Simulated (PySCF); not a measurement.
Gas-phase reaction: 2 AlH₃ + 3 F₂ = 2 AlF₃ + 6 H

Energies from PySCF, thermal terms from the rigid-rotor harmonic-oscillator model, ideal gas at 1 bar. † marks an energy on the PBE0/def2-TZVP geometry and frequencies; other levels use their own. MP2 freezes the core. Open shells (unrestricted): H (multiplicity 2); the rest are closed-shell singlets. AlH₃: computed as isolated molecules; such fragments, hydroxides, amides, oligomers or adducts are transient or little studied in the gas. MP2 isn't extrapolated to the basis-set limit.

| level | ΔH°(298 K), kJ |
|---|---|
| BLYP/def2-TZVP† | -1217 |
| M06-2X/def2-TZVP† | -1427 |
| MP2/def2-SVP† | … |
| PBE0/def2-QZVP† | -1362 |
| PBE0/def2-TZVP | … |
| r2SCAN/def2-TZVP† | … |
| LDA/def2-TZVP† | -1213 |

Question: Fill in the missing entries.

Answer: 
- MP2/def2-SVP†, ΔH°(298 K), kJ: -1508
- PBE0/def2-TZVP, ΔH°(298 K), kJ: -1337
- r2SCAN/def2-TZVP†, ΔH°(298 K), kJ: -1348
